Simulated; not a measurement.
C3H2O can be A, `C#CC=O`, or B, `C=C=C=O`.

Computed with an electronic-structure code on PBE0-D4/def2-TZVP structures; ΔE is electronic, products minus reactants. CBS: MP2 limit from def2 TZ/QZ plus the TZ coupled-cluster correction, frozen cores. DFT in def2-TZVPP. B3LYP here is the variant with VWN-RPA as its local correlation; programs differ in this.

A:

```xyz
6

C     0.4442   -1.1741   -0.8794
C     0.1243   -0.2516   -0.1790
C    -0.3198    0.8520    0.6389
O     0.3929    1.4533    1.3979
H     0.7464   -1.9910   -1.4934
H    -1.3879    1.1114    0.5149
```

B:

Z-matrix (Å, degrees):
```
C
C 1 1.318
H 1 1.090 2 122.6
H 1 1.088 2 121.5 3 -180.0
C 2 1.290 1 150.7 3 -0.0
O 5 1.163 2 170.9 1 -180.0
```

Which isomer does CCSD(T)/CBS put lower? Give the gap. (Estimate.)

Computed: B, by 0.6 kcal/mol.

Give E(B) − E(A) in kcal/mol with B3LYP-D4, B2PLYP, LDA (SPW92), CCSD/def2-TZVPP, MP2/def2-TZVPP, PBE-D4, CCSD(T)/def2-TZVPP. (Best estimate.)

The calculation gave: B3LYP-D4 -5.7, B2PLYP -3.5, LDA (SPW92) -9.8, CCSD/def2-TZVPP 0.9, MP2/def2-TZVPP -0.2, PBE-D4 -9.0, CCSD(T)/def2-TZVPP -1.0. The order is the other way round with CCSD/def2-TZVPP.

Does the order hold for the free energy at 298.15 K (harmonic terms from PBE0-D4)? (An estimate is asked.)

The calculation gave: Yes: G(B) − G(A) = -0.5 kcal/mol.

Largest T1 diagnostic: 0.018.

From PBE to PBE0 (25 % exact exchange), in def2-TZVPP and without D4, E(B) − E(A) moves by +2.8 kcal/mol. At CCSD(T), def2-SVP lies −0.9 kcal/mol from the extrapolated value and def2-TZVPP −0.4 kcal/mol.

Wall-clock times of runs on species here (6 atoms): PBE-D4/def2-TZVPP single point (2 runs), 1.2 to 2.8 s each; PBE0-D4/def2-TZVPP single point (2 runs), 1.2 to 3.5 s each; CCSD(T)/def2-TZVPP single point (2 runs), 17 to 25 s each; PBE0-D4/def2-TZVP vibrational analysis (2 runs), 38 to 69 s each. They ran on 2 threads of AMD EPYC 7R13 or AMD EPYC 7R32. The hosts were shared, so the times are rough. The program was a development build.
